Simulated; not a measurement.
Strength of the C–H bond: C2H6O → C2H5O + H

Species: C2H6O (dimethyl ether) `COC`, singlet; C2H5O (methoxymethyl) `[CH2]OC`, doublet; H atom, doublet. 

Shapes, held fixed at every level: PBE0-D4/def2-TZVP. Flexible molecules stand in one conformer, not always the lowest. Programs: an electronic-structure code. The zero-point and thermal change to 298 K, harmonic and unscaled (PBE0-D4/def2-TZVP), is -30.0 kJ/mol.

```json
{"level": "PBE-D4/def2-TZVPP", "kind": "GGA", "ΔH(298 K) (kJ/mol)": "+382.6", "less CCSD(T)/CBS estimate": "-22.5", "core time (sum over the molecules)": "9.6 s"}
{"level": "B3LYP-D4/def2-TZVPP", "kind": "global hybrid", "ΔH(298 K) (kJ/mol)": "+392.0", "less CCSD(T)/CBS estimate": "-13.1", "core time (sum over the molecules)": "12 s"}
{"level": "wB97M-V/def2-TZVPP", "kind": "range-separated hybrid", "ΔH(298 K) (kJ/mol)": "+399.3", "less CCSD(T)/CBS estimate": "-5.8", "core time (sum over the molecules)": "37 s"}
{"level": "MP2/def2-TZVPP", "kind": "perturbation theory", "ΔH(298 K) (kJ/mol)": "+397.6", "less CCSD(T)/CBS estimate": "-7.5", "core time (sum over the molecules)": "–"}
{"level": "CCSD(T)/def2-SVP", "kind": "coupled cluster or CI", "ΔH(298 K) (kJ/mol)": "+389.3", "less CCSD(T)/CBS estimate": "-15.8", "core time (sum over the molecules)": "11 s"}
{"level": "CCSD/def2-TZVPP", "kind": "coupled cluster or CI", "ΔH(298 K) (kJ/mol)": "+397.0", "less CCSD(T)/CBS estimate": "-8.1", "core time (sum over the molecules)": "–"}
{"level": "CCSD(T)/CBS estimate", "kind": "coupled cluster or CI", "ΔH(298 K) (kJ/mol)": "+405.1", "less CCSD(T)/CBS estimate": "0.0", "core time (sum over the molecules)": "5.5 min"}
```

The highest level, CCSD(T)/CBS estimate, gives ΔH(298 K) = +405.1 kJ/mol; the levels span +382.6 to +405.1. The column of differences is taken from that level and isn't an error. No measured value is set beside it here. Open shells run unrestricted unless RO is named. The CBS estimate extrapolates MP2 from def2-TZVPP and def2-QZVPP and adds CCSD(T) − MP2 in the triple-zeta set, cores frozen. Core time is wall time times threads, on shared x86 and Arm servers, and rough.

Wall times, where recorded: PBE-D4/def2-TZVPP single point (3 runs, 8 to 11 atoms), 1.1 to 2.6 s each; B3LYP-D4/def2-TZVPP single point (3 runs, 8 to 11 atoms), 1.3 to 3.2 s each; CCSD(T)/def2-SVP single point (3 runs, 8 to 11 atoms), 0.8 to 6.5 s each; wB97M-V/def2-TZVPP single point (3 runs, 8 to 11 atoms), 3.9 to 11 s each; PBE0-D4/def2-TZVP vibrational analysis (2 runs, 8 to 9 atoms), 36 to 73 s each; CCSD(T)/def2-TZVPP single point (3 runs, 8 to 11 atoms), 17 s to 2.4 min each. They ran on 2 to 4 threads of Arm Neoverse V1 or Intel Xeon Platinum 8488C (where recorded). This isn't a like-for-like benchmark. Some hosts were shared, and the program was a development build.
